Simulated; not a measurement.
Input file:

```yaml
crystal:
  periodic: [false, false, false]
  atoms:
    - {symbol: Ge, position_ang: [0.000000, 0.000000, 0.000000]}
    - {symbol: B, position_ang: [0.000000, 0.000000, 2.379000]}
basis:
  gaussian: {orbitals: cc-pVDZ}
magnetization: {spin_polarized: false, initial_magnetization: 1}
correlation: {method: sc_nevpt2, electrons: outside_noble_gas, active_space: {window: {electrons: 3, orbitals: 3}}}
```

```sh
$ dft run in.yaml --threads 1 --pin off --events-out ev --progress --plain --max-ram 2393MiB
```

(1) Roughly how long does this take on 1 thread of Arm Neoverse V2, shared host, and how much host memory?

```
462 factors; integrals over basis functions are off by at most 1.1e-3 eV
mean field evaluation 1: about -57137.2590 eV, gradient 7.7e0 eV
mean field evaluation 2: about -57137.2750 eV, gradient 7.7e0 eV
mean field evaluation 4: about -57137.7730 eV, gradient 1.0e0 eV
mean field evaluation 8: about -57137.7953 eV, gradient 3.4e-1 eV
mean field evaluation 16: about -57137.8654 eV, gradient 3.9e-1 eV
mean field evaluation 32: about -57137.2590 eV, gradient 7.7e0 eV
mean field evaluation 64: about -57139.3360 eV, gradient 1.9e-3 eV
mean field evaluation 96: about -57137.8717 eV, gradient 2.6e-1 eV
mean field evaluation 128: about -57139.3355 eV, gradient 2.7e-1 eV
mean field evaluation 160: about -57138.8018 eV, gradient 2.7e0 eV
mean field evaluation 192: about -57137.8716 eV, gradient 2.7e-1 eV
mean field evaluation 224: about -57137.7730 eV, gradient 1.1e0 eV
mean field evaluation 256: about -57137.9029 eV, gradient 1.1e0 eV
mean field -57139.33602095 eV, -2099.8318683370 hartree, gradient 1.5e-6 eV, S^2 0.750000; 14 other end points of the search recorded, 0 dependent functions left out
reference -57139.33602095 eV, -2099.8318683370 hartree; 19, 18 occupied and 22, 23 virtual orbitals, 462 factors
state -57139.91995433 eV, -2099.8533274927 hartree
state -57139.91995433 eV, -2099.8533274927 hartree; corrected -57142.38648677 eV, -2099.9439708880 hartree
state -57139.79109857 eV, -2099.8485921310 hartree
state -57139.79109857 eV, -2099.8485921310 hartree; corrected -57142.39717367 eV, -2099.9443636244 hartree
state -57139.79109857 eV, -2099.8485921310 hartree; corrected -57142.39717367 eV, -2099.9443636244 hartree
state -57139.74402212 eV, -2099.8468621032 hartree
state -57139.74402212 eV, -2099.8468621032 hartree; corrected -57142.33781518 eV, -2099.9421822402 hartree
state -57139.79109857 eV, -2099.8485921310 hartree; corrected -57142.39717367 eV, -2099.9443636244 hartree
state -57139.52481941 eV, -2099.8388065523 hartree
state -57139.52481941 eV, -2099.8388065523 hartree; corrected -57142.39484766 eV, -2099.9442781452 hartree
state -57139.79109857 eV, -2099.8485921310 hartree; corrected -57142.39717367 eV, -2099.9443636244 hartree
WARN: the results are in doubt because another end's mean lies 0.129 eV lower, and its corrected mean 0.011 eV higher
Total energy: -57142.39717367 eV, -2099.9443636244 hartree
In doubt: another end's mean lies 0.129 eV lower, and its corrected mean 0.011 eV higher
```

Natural occupations: 1.9491 1.0000 0.0509.

## Answers

(1) 6.5 s wall and 0.09 GiB.
